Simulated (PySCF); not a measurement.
## Charge-transfer reorganisation: `C=C/C=N/N`, C$_{3}$H$_{6}$N$_{2}$

Geometry:
```csv
atom,x (Å),y (Å),z (Å)
C1,2.100,0.453,-0.416
C2,0.995,-0.291,-0.281
C3,-0.346,0.211,-0.493
N4,-1.358,-0.566,-0.351
N5,-2.595,-0.034,-0.484
H6,2.049,1.503,-0.696
H7,3.090,0.039,-0.250
H8,1.061,-1.340,0.003
H9,-0.465,1.268,-0.775
H10,-2.660,0.799,-1.068
H11,-3.261,-0.744,-0.758
```

Method: UKS PBE0/6-31G* four-point reorganisation energy, gas phase (PySCF). Geometry: PBE0/6-31G*.

Q: What is the inner reorganisation energy for hole transfer, with the ionisation energy?

A: λ = 0.487 (surface of the oxidised species) + 0.279 (surface of the starting species) = 0.766 eV. The ionisation energy is 8.04 eV vertical and 7.55 eV adiabatic without zero-point energy; at the relaxed geometry of the oxidised species the two energies differ by 7.27 eV. Largest bond changes: N4–N5 1.353 → 1.276 Å, C3–N4 1.283 → 1.336 Å, C2–C3 1.448 → 1.401 Å, C1–C2 1.339 → 1.375 Å, N5–H11 1.011 → 1.017 Å. ⟨S²⟩ of the relaxed oxidised species 0.781.

The PySCF run behind this (11 atoms in its input) took 1.9 s on one thread of Arm Neoverse N1, with a peak memory of 0.41 GiB. The host was shared with other jobs.
